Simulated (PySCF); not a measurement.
**Complexes of carbon dioxide**

Gas-phase complexes of carbon dioxide, each in one structure from a short search with a few starts, optimised by PBE0-D3(BJ)/def2-SVP or PBE0-D3(BJ)/def2-SVPD; other ways of binding may lie lower. Energies in kcal/mol, PBE0-D3(BJ)/def2-SVPD, counterpoise-corrected (PySCF): interaction is complex less parts frozen as they stand in it, binding adds what it costs to deform them. Contacts are written partner···carbon dioxide; electrostatic, Pauli and orbital are terms of the uncorrected same energy, whose rest is dispersion or correlation.

3 other partners are left out, for which the search missed the form known or expected to bind best.

Frequency runs check only 3 of the 5 structures; these show no clear imaginary mode. 1 further partner within 0.25 kcal/mol of a listed one is not ranked.

Q: Order these partners of carbon dioxide by binding energy, strongest first: acetonitrile, C2HF, dimethyl ether, dimethyl sulfide, MgCl2.

A: MgCl2 (-10.1), dimethyl ether (-3.6), dimethyl sulfide (-3.0), acetonitrile (-2.6), C2HF (-0.6).
```csv
partner,contact,distance (Å),binding,interaction,electrostatic,Pauli,orbital
MgCl2,Mg···O,2.17,-10.1,-12.6,-18.4,18.6,-12.4
dimethyl ether,O···C,2.67,-3.6,-3.8,-5.9,4.9,-2.3
dimethyl sulfide,S···C,3.26,-3.0,-3.1,-4.7,4.4,-2.1
acetonitrile,C···O,3.14,-2.6,-2.7,-2.6,1.7,-1.3
C2HF,F···C,3.15,-0.6,-0.6,-0.4,0.5,-0.5
```

Atoms past Kr carry effective core potentials.

Timing: 9 timed runs behind this (inputs of 6 to 12 atoms) took 9.5 s to 8.7 min of wall time each (median 16 s), on one thread of various AMD EPYC, Arm Neoverse and Intel Xeon processors. The hosts were shared with other jobs.
